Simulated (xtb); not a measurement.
# [Si2NH6]− (SMILES [SiH3][N-][SiH3]) at GFN2-xTB

Wanted: a structure relaxation of [Si2NH6]−. 

The results are computed with xtb 6.7.1.

4 further runs of the same task are left out: 4 set aside as unsound or not needed.

**1. Starting point**

[Si2NH6]− has 9 atoms, charge -1, and is taken as a singlet. As SMILES, `[SiH3][N-][SiH3]`. All atoms were displaced at random from a relaxed shape. The run starts from this shape.

Bond lengths: Si1–N2 1.728 Å, N2–Si3 1.584 Å, Si1–H4 1.572 Å, Si1–H5 1.395 Å, Si1–H6 1.453 Å, Si3–H7 1.641 Å, Si3–H8 1.417 Å, Si3–H9 1.545 Å. Some angles: Si1–N2–Si3 138.0°, N2–Si1–H4 107.7°, N2–Si1–H5 109.5°, N2–Si1–H6 118.1°, N2–Si3–H7 108.2°, N2–Si3–H8 129.1°, N2–Si3–H9 112.9°, H4–Si1–H5 105.5°, H4–Si1–H6 108.8°, H5–Si1–H6 106.7°.

**2. A structure relaxation at GFN2-xTB**

File .CHRG:

```
-1
```

File .UHF:

```
0
```

File input.xyz:

```xyz
9

Si    -0.711290     1.154580    -0.937860
N      0.537110     0.118070    -0.344600
Si     0.692190    -1.053230     0.710500
H     -1.794630     0.249070    -1.629630
H     -0.199650     1.965060    -1.951990
H     -1.373620     2.037390     0.006650
H      2.285910    -1.421880     0.836190
H      0.099000    -2.340120     0.710490
H      0.469240    -0.585480     2.165790
```

Started as:

```
$ xtb input.xyz --gfn 2 -o normal -P 1 > run.log
```

The program printed:

```text
* xtb version 6.7.1
[...]
          :  # basis functions                  30          :
[...]
          :  # electrons                        20          :
[...]
          :  Hamiltonian                  GFN2-xTB          :
[...]
          :  net charge                         -1          :
          :  unpaired electrons                  0          :
[...]
   *** convergence criteria satisfied after 12 iterations ***
[...]
   *** GEOMETRY OPTIMIZATION CONVERGED AFTER 8 ITERATIONS ***
[...]
   *** convergence criteria satisfied after 3 iterations ***
[...]
         ::                     SUMMARY                     ::
         :::::::::::::::::::::::::::::::::::::::::::::::::::::
         :: total energy              -9.673801135161 Eh    ::
         :: gradient norm              0.000495573362 Eh/a0 ::
         :: HOMO-LUMO gap              4.903112150333 eV    ::
         ::.................................................::
         :: SCC energy                -9.764811342418 Eh    ::
         :: -> isotropic ES            0.136324514681 Eh    ::
         :: -> anisotropic ES          0.021107683736 Eh    ::
         :: -> anisotropic XC          0.002924545001 Eh    ::
         :: -> dispersion             -0.007908522756 Eh    ::
         :: repulsion energy           0.091010207257 Eh    ::
         :: add. restraining           0.000000000000 Eh    ::
         :: total charge              -1.000000000000 e     ::
         :::::::::::::::::::::::::::::::::::::::::::::::::::::
[...]
        10        2.0000           -0.1487294              -4.0471 (HOMO)
        11                          0.0314567               0.8560 (LUMO)
[...]
     #   Z          covCN         q      C6AA      α(0)
     1  14 Si       3.642     0.424    99.484    19.127
     2   7 N        1.643    -0.502    34.105     8.612
     3  14 Si       3.641     0.424    99.487    19.128
     4   1 H        0.905    -0.228    13.198     5.684
     5   1 H        0.909    -0.217    12.192     5.462
     6   1 H        0.905    -0.228    13.204     5.685
     7   1 H        0.909    -0.217    12.212     5.466
     8   1 H        0.905    -0.228    13.219     5.688
     9   1 H        0.905    -0.228    13.221     5.689
[...]
     #   Z sym  total        # sym  WBO       # sym  WBO       # sym  WBO
 ---------------------------------------------------------------------------
     1  14 Si   4.139 --     2 N    1.499     5 H    0.856     6 H    0.850
                             4 H    0.849
     2   7 N    3.185 --     3 Si   1.500     1 Si   1.499
     3  14 Si   4.140 --     2 N    1.500     7 H    0.855     8 H    0.849
                             9 H    0.849
     4   1 H    0.948 --     1 Si   0.849
     5   1 H    0.953 --     1 Si   0.856
     6   1 H    0.948 --     1 Si   0.850
     7   1 H    0.953 --     3 Si   0.855
     8   1 H    0.948 --     3 Si   0.849
     9   1 H    0.948 --     3 Si   0.849
 ---------------------------------------------------------------------------
[...]
molecular dipole:
                 x           y           z       tot (Debye)
 q only:       -0.139      -0.058       0.166
   full:       -0.489      -0.146       0.360       1.586
molecular quadrupole (traceless):
[...]
          | TOTAL ENERGY               -9.673801135161 Eh   |
          | GRADIENT NORM               0.000495573362 Eh/α |
          | HOMO-LUMO GAP               4.903112150333 eV   |
           -------------------------------------------------
[...]
```

Standard error:

```text
normal termination of xtb
```

It also wrote xtbopt.xyz:

```text
9
 energy: -9.673801135161 gnorm: 0.000495573362 xtb: 6.7.1
Si          -0.69957541167360        1.06272797324719       -0.95460220432135
N            0.56286191196041        0.15356595908936       -0.35881937529219
Si           0.79073073534517       -1.01269764605112        0.80820452296886
H           -1.84039083800360        0.34625611286799       -1.62024774320478
H           -0.16740959592053        1.96866525269959       -2.01322268269514
H           -1.42874764052717        1.97991888036610       -0.01448977497350
H            2.23071716339756       -1.40428195460447        0.80653706239048
H            0.05256383071920       -2.31462258079734        0.67268731686736
H            0.50350984470256       -0.65607199681732        2.23949287826025
```

Run time: 0.17 s. Hardware: 1 thread of Intel Xeon at 2.50GHz (Skylake/Cascade Lake), shared host.

Steps, from the record of the run:

```csv
step,energy from the first frame kept (eV)
0,0.0000
1,-0.4746
2,-0.5794
3,-0.5905
4,-0.5931
5,-0.5937
6,-0.5939
7,-0.5939
```

After the run. Bond lengths: Si1–N2 1.666 Å, N2–Si3 1.666 Å, Si1–H4 1.503 Å, Si1–H5 1.492 Å, Si1–H6 1.502 Å, Si3–H7 1.492 Å, Si3–H8 1.503 Å, Si3–H9 1.503 Å. Some angles: Si1–N2–Si3 137.4°, N2–Si1–H4 118.3°, N2–Si1–H5 108.4°, N2–Si1–H6 118.5°, N2–Si3–H7 108.4°, N2–Si3–H8 118.4°, N2–Si3–H9 118.4°, H4–Si1–H5 104.2°, H4–Si1–H6 101.5°, H5–Si1–H6 104.3°.

**3. Results**

Level: GFN2-xTB.

| quantity | value |
| --- | --- |
| total energy at the end | -9.67380 Eh |
| HOMO energy | -4.05 eV |
| LUMO energy | 0.86 eV |
| HOMO–LUMO gap | 4.90 eV |
| dispersion energy | -20.76 kJ/mol |
| mean polarisability (D4 model) | 80.5 bohr³ |

**Reading.** At the final geometry: Bond lengths: Si1–N2 1.666 Å, N2–Si3 1.666 Å, Si1–H4 1.503 Å, Si1–H5 1.492 Å, Si1–H6 1.502 Å, Si3–H7 1.492 Å, Si3–H8 1.503 Å, Si3–H9 1.503 Å. Some angles: Si1–N2–Si3 137.4°, N2–Si1–H4 118.3°, N2–Si1–H5 108.4°, N2–Si1–H6 118.5°, N2–Si3–H7 108.4°, N2–Si3–H8 118.4°, N2–Si3–H9 118.4°, H4–Si1–H5 104.2°, H4–Si1–H6 101.5°, H5–Si1–H6 104.3°. The optimisation took 8 steps and changed the energy by -0.594 eV.
